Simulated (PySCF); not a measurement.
# Methylsilylchloride (CH5ClSi): NMR shifts, electronic excitations and K edges in gas and solvents, part 2 of 2

PySCF 2.14.0. Atoms count from 0. The steps go on from the part before.

### 6 Excited states and response: CAM-B3LYP/def2-SVPD in acetone

What the job is given:

```
{"job": {"kind": "uv", "xc": "CAM-B3LYP", "basis": "def2-SVPD", "solvent": "acetone", "nstates": 6, "ntriplets": 0}, "charge": 0, "multiplicity": 1}
C      0.238812     1.309137     1.112182
Si     2.081771     1.033592     1.203768
Cl     3.043618     2.840810     1.546272
H     -0.138939     1.736945     2.052972
H     -0.012433     1.998929     0.292582
H     -0.278154     0.352686     0.932730
H      2.609819     0.480975    -0.076183
H      2.436136     0.116408     2.324432
```

Method: TDDFT CAM-B3LYP/def2-SVPD, vertical, IEF-PCM acetone (non-equilibrium linear response), core orbitals frozen in the response.

What it wrote:

```text
coarse grid: 7440 points
cycle   1  E = -790.4825809300  dE = -3.512e-02  |g| = 2.935e-01  |ddm| = 2.955e+00
cycle   2  E = -790.4942464929  dE = -1.167e-02  |g| = 2.231e-01  |ddm| = 7.056e-01
cycle   3  E = -790.5073649964  dE = -1.312e-02  |g| = 1.665e-02  |ddm| = 3.081e-01
cycle   4  E = -790.5074400885  dE = -7.509e-05  |g| = 9.246e-03  |ddm| = 4.534e-02
cycle   5  E = -790.5074638584  dE = -2.377e-05  |g| = 9.371e-04  |ddm| = 1.330e-02
cycle   6  E = -790.5074641987  dE = -3.403e-07  |g| = 2.141e-04  |ddm| = 2.926e-03
final grid: 61744 points
cycle   7  E = -790.5987928734  dE = -7.776e-06  |g| = 2.200e-03  |ddm| = 2.410e-02
cycle   8  E = -790.5987931441  dE = -2.707e-07  |g| = 1.966e-03  |ddm| = 5.344e-03
cycle   9  E = -790.5987941249  dE = -9.808e-07  |g| = 8.763e-05  |ddm| = 2.189e-03
cycle  10  E = -790.5987941267  dE = -1.789e-09  |g| = 4.455e-05  |ddm| = 2.221e-04
cycle  11  E = -790.5987941273  dE = -5.326e-10  |g| = 4.370e-06  |ddm| = 6.711e-05
converged SCF energy = -790.5987941273

Static polarisability (au): isotropic 70.688, principal 64.799 69.427 77.838

Singlet excitations
state   eV       nm        f      main configurations
  1   7.7575    159.8   0.02004   H-1->L 0.94
  2   7.7627    159.7   0.02326   H->L 0.93
  3   8.4170    147.3   0.02261   H-1->L+1 0.82
  4   8.4185    147.3   0.07648   H->L+1 0.86
  5   8.8383    140.3   0.01192   H-1->L+2 0.81
  6   8.9857    138.0   0.08614   H->L+2 0.77, H-2->L 0.09
```

It took 8.5 s on 1 thread of AMD EPYC 7R43, shared host; peak memory 0.5 GiB.

In short: HOMO -10.13 eV, LUMO 1.19 eV; lowest singlet 7.76 eV.

### 7 Excited states and response: CAM-B3LYP/def2-SVPD in benzene

Settings changed since step 6:

```diff
@@ -1,2 +1,2 @@
-{"job": {"kind": "uv", "xc": "CAM-B3LYP", "basis": "def2-SVPD", "solvent": "acetone", "nstates": 6, "ntriplets": 0}, "charge": 0, "multiplicity": 1}
+{"job": {"kind": "uv", "xc": "CAM-B3LYP", "basis": "def2-SVPD", "solvent": "benzene", "nstates": 6, "ntriplets": 0}, "charge": 0, "multiplicity": 1}
 C      0.238812     1.309137     1.112182
```

Method: TDDFT CAM-B3LYP/def2-SVPD, vertical, IEF-PCM benzene (non-equilibrium linear response), core orbitals frozen in the response.

What it wrote:

```text
coarse grid: 7440 points
cycle   1  E = -790.4801386928  dE = -3.281e-02  |g| = 2.972e-01  |ddm| = 2.955e+00
cycle   2  E = -790.4915686616  dE = -1.143e-02  |g| = 2.317e-01  |ddm| = 7.187e-01
cycle   3  E = -790.5058922437  dE = -1.432e-02  |g| = 1.518e-02  |ddm| = 3.187e-01
cycle   4  E = -790.5059618706  dE = -6.963e-05  |g| = 7.875e-03  |ddm| = 4.473e-02
cycle   5  E = -790.5059790792  dE = -1.721e-05  |g| = 1.146e-03  |ddm| = 1.131e-02
cycle   6  E = -790.5059795282  dE = -4.491e-07  |g| = 1.735e-04  |ddm| = 2.873e-03
final grid: 61744 points
cycle   7  E = -790.5973108782  dE = -7.775e-06  |g| = 2.218e-03  |ddm| = 2.421e-02
cycle   8  E = -790.5973111259  dE = -2.477e-07  |g| = 1.999e-03  |ddm| = 5.382e-03
cycle   9  E = -790.5973121456  dE = -1.020e-06  |g| = 8.907e-05  |ddm| = 2.218e-03
cycle  10  E = -790.5973121474  dE = -1.855e-09  |g| = 4.267e-05  |ddm| = 2.114e-04
cycle  11  E = -790.5973121479  dE = -4.807e-10  |g| = 4.857e-06  |ddm| = 6.551e-05
converged SCF energy = -790.5973121479

Static polarisability (au): isotropic 61.056, principal 54.739 59.683 68.746

Singlet excitations
state   eV       nm        f      main configurations
  1   7.7037    160.9   0.02150   H-1->L 0.60, H-1->L+1 0.35
  2   7.7355    160.3   0.02473   H->L 0.62, H->L+1 0.33
  3   8.3263    148.9   0.01620   H-1->L+1 0.56, H-1->L 0.31
  4   8.3550    148.4   0.09261   H->L+1 0.62, H->L 0.30
  5   8.7962    141.0   0.01356   H-1->L+2 0.82
  6   8.9493    138.5   0.11490   H->L+2 0.85
```

Wall time 8.4 s (1 thread of AMD EPYC 7R43, shared host); peak memory 0.5 GiB.

In short: HOMO -10.14 eV, LUMO 1.15 eV; lowest singlet 7.70 eV.

### 8 K-edge absorption: BHandHLYP/def2-SVPD+aug-pcX-1+pcseg-1

Settings changed since step 7:

```diff
@@ -1,2 +1,2 @@
-{"job": {"kind": "uv", "xc": "CAM-B3LYP", "basis": "def2-SVPD", "solvent": "benzene", "nstates": 6, "ntriplets": 0}, "charge": 0, "multiplicity": 1}
+{"job": {"kind": "xas", "xc": "BHandHLYP", "basis": {"default": "aug-pcX-1", "H": "pcseg-1", "Si": "def2-SVPD", "Cl": "def2-SVPD"}}, "charge": 0, "multiplicity": 1}
 C      0.238812     1.309137     1.112182
```

Level: core-valence-separated TDA BHandHLYP/aug-pcX-1 H:pcseg-1 Si:def2-SVPD Cl:def2-SVPD, K edges, non-relativistic, gas phase.

What it wrote:

```text
coarse grid: 7440 points
cycle   1  E = -790.5155846508  dE = -3.421e-02  |g| = 2.886e-01  |ddm| = 2.470e+00
cycle   2  E = -790.5281528345  dE = -1.257e-02  |g| = 2.115e-01  |ddm| = 5.321e-01
cycle   3  E = -790.5402863336  dE = -1.213e-02  |g| = 1.834e-02  |ddm| = 2.458e-01
cycle   4  E = -790.5403965909  dE = -1.103e-04  |g| = 3.772e-03  |ddm| = 3.074e-02
cycle   5  E = -790.5404003542  dE = -3.763e-06  |g| = 1.489e-03  |ddm| = 5.799e-03
final grid: 61744 points
cycle   6  E = -790.6003594919  dE = -1.371e-05  |g| = 3.228e-03  |ddm| = 1.262e-02
cycle   7  E = -790.6003600209  dE = -5.290e-07  |g| = 2.873e-03  |ddm| = 5.602e-03
cycle   8  E = -790.6003621242  dE = -2.103e-06  |g| = 9.159e-05  |ddm| = 2.640e-03
cycle   9  E = -790.6003621260  dE = -1.859e-09  |g| = 4.399e-05  |ddm| = 1.620e-04
cycle  10  E = -790.6003621265  dE = -5.045e-10  |g| = 5.218e-06  |ddm| = 5.540e-05
converged SCF energy = -790.6003621265

C K edge
   eV          f      from atoms
  285.300   0.00297   C0
  285.841   0.01259   C0
  286.139   0.02209   C0
  286.171   0.03332   C0
  286.374   0.03303   C0
  286.906   0.00350   C0
  287.197   0.00090   C0
  287.691   0.00447   C0
```

It took 3.3 s on 1 thread of AMD EPYC 7R43, shared host; peak memory 0.47 GiB.

### 9 Run by run: NMR shifts

Shifts (ppm), means over like atoms, with basis size and wall time:

```csv
run,C0,H6,H3,Si1,functions,time
PBE0/pcSseg-1 in acetone,0.5,5.11,0.66,-0.5,90,8.8 s
PBE0/pcSseg-1 in benzene,0.3,5.11,0.59,-1.7,90,5.4 s
```

The continuum's effect on the ground state:

| solvent | ε | polarisation energy (Eh) | μ (D) |
| --- | --- | --- | --- |
| benzene | 2.27 | -0.0016 | 2.42 |
| acetone | 20.49 | -0.0036 | 2.68 |

### 10 Run by run: electronic excitations

Excitations and ground-state properties, with basis size and wall time:

```csv
run,lowest singlet (eV),brightest (eV),f,gap (eV),α (Å³),μ (D),functions,time
CAM-B3LYP/def2-SVPD,7.68,8.97,0.077,11.18,7.99,2.01,111,14 s
CAM-B3LYP/def2-SVPD in acetone,7.76,8.99,0.086,11.32,10.47,2.59,111,8.5 s
CAM-B3LYP/def2-SVPD in benzene,7.70,8.95,0.115,11.29,9.05,2.28,111,8.4 s
```

The continuum's effect on the ground state:

```
solvent      ε  polarisation energy (Eh)  μ (D)
benzene   2.27                   -0.0015   2.28
acetone  20.49                   -0.0034   2.59
```

### 11 Summary of results

What follows sums up all 2 parts.

| quantity | value |
| --- | --- |
| point group | Cs |
| rotational constants (main isotopes) | 15.95, 3.82, 3.27 GHz |
| 13C shifts against TMS (PBE0/pcSseg-1, acetone) | 0.5 ppm |
| 1H shifts against TMS (PBE0/pcSseg-1, acetone, means over atoms taken as alike) | 5.11, 0.66 ppm |
| 29Si shifts against TMS (PBE0/pcSseg-1, acetone) | -0.5 ppm |
| shieldings of Cl (PBE0/pcSseg-1, acetone) | Cl2 999.5 ppm |
| lowest singlet (CAM-B3LYP/def2-SVPD) | 7.68 eV (162 nm), f = 0.016 |
| brightest single state of those computed | state 6, 8.97 eV, f = 0.077 |
| surface potential, least and greatest | -0.62 V and 1.33 V |
| C K edge | first line 285.30 eV, strongest 286.17 eV (f = 0.033) |
| range of the shift of Si1 | -1.7 to -0.5 ppm |
| range of the lowest singlet | 7.68 to 7.76 eV |

What this shows: The optimisation took 5 steps and gained 0.089 eV; among the close pairs (by a distance rule), Si1–Cl2 changed most, from 2.016 to 2.076 Å. At PBE0/pcSseg-1: Shielding is most anisotropic at Si1 (span 111 ppm, paramagnetic term -524 ppm). The first singlet state (HOMO−1→LUMO+1 0.61, HOMO−1→LUMO 0.34) lies at 7.68 eV and is weak; of the 6 states computed, the strongest absorption comes from state 6 at 8.97 eV (the last computed, so partners may be missing). At the C edge the strongest single line lifts a 1s electron of C0 into several orbitals, led by LUMO+3 (weight 0.60), 0.9 eV above the first line. Absolute edge energies from this method are off by several eV; spacings are better. Among the atoms with a shift in every run: In ppm, Si1 moves most: its shift spreads over 1.2 ppm, from -1.7 (PBE0/pcSseg-1 in benzene) to -0.5 (PBE0/pcSseg-1 in acetone). The continuum holds electrostatics alone: no hydrogen bonds to the solvent, and the gas-phase geometry is kept. The lowest singlet runs from 7.68 eV (CAM-B3LYP/def2-SVPD) to 7.76 eV (CAM-B3LYP/def2-SVPD in acetone), while the orbital gap spans 11.18 to 11.32 eV. The lowest state need not be the same one in every run.
